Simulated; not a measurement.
Computed with an electronic-structure code on PBE0-D4/def2-TZVP structures; ΔE is electronic, products minus reactants. CCSD(T)/CBS adds triple-zeta CCSD(T) − MP2 to the extrapolated MP2 energy (def2 sets, frozen cores). Functionals use def2-TZVPP. One conformer a species, not always the lowest.

Reaction (substitution at a C–C bond): `C=CCC` + `CC(F)S` → `CSC(C)F` + propene

```csv
species,ωB97M-V energy (Eh)
`C=CCC`,-157.18233
`CC(F)S`,-577.24889
`CSC(C)F`,-616.55275
`C=CC`,-117.87777
```

(1) Work out ΔE.

Largest T1 diagnostic among the species: 0.011.

Results:

(1) ΔE = (-616.55275) + (-117.87777) − (-157.18233) − (-577.24889) = 0.00070 Eh = +1.8 kJ/mol. CCSD(T)/CBS gives +3.0 kJ/mol.

Wall-clock times of runs on species here: CCSD(T)/def2-TZVPP single point (4 runs), 11 s to 2.6 min each. They ran on 2 to 4 threads of Arm Neoverse V2 or Intel Xeon at 2.5 GHz (where recorded). Some shared hosts; development build.
